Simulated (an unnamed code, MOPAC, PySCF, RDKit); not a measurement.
Pair of molecules: C2H4 (SMILES C=C) (first 6 atoms) with C2H4 (SMILES C=C); geometry from B3LYP-D3(BJ)/def2-TZVP, rigid monomers moved along the line of their centres of mass till H5···H12 is 3.44 Å.
(charge 0, multiplicity 1):
```tsv
atom	x (Å)	y (Å)	z (Å)
C	0.7226	0.1054	0.5433
C	-0.5615	-0.2180	0.4987
H	1.3121	0.2184	-0.3585
H	1.2377	0.2709	1.4817
H	-1.1537	-0.3316	1.3985
H	-1.0740	-0.3826	-0.4415
C	-0.2858	0.7290	5.2895
C	0.0369	-0.5549	5.3416
H	-0.3857	1.2552	4.3480
H	-0.4636	1.3075	6.1881
H	0.1361	-1.0785	6.2848
H	0.2152	-1.1361	4.4449
```

Interaction energies are E(AB) − E(A) − E(B) at the monomers' geometry in the complex; basis-set methods are counterpoise corrected. Rows marked so take none.

Frozen-core correlation. Rows in 3-21G, 6-31G* carry no dispersion term and start afresh at each structure (6-31G* with six Cartesian d functions). The state that AM1, PM3 reach isn't checked.

Programs: unnamed code; MOPAC for AM1, PM3 (differences of heats of formation); PySCF for 3-21G rows, 6-31G* rows, the dispersion terms; RDKit for the force fields.

| level | interaction energy (meV) |
|---|---|
| MMFF94 | -21.1 |
| AM1 | 1.0 |
| PM3 | -8.6 |
| HF/3-21G (no counterpoise) | -9.3 |
| HF/6-31G* (no counterpoise) | -7.8 |
| HF/aug-cc-pVDZ | -3.4 |
| B3LYP/def2-TZVPPD | 2.6 |
| B3LYP-D3(BJ)/def2-TZVPPD | -22.9 |
| CCSD/aug-cc-pVDZ | … |

Task: Some entries are withheld; supply them.

Result: 
- CCSD/aug-cc-pVDZ, interaction energy (meV): -18.6
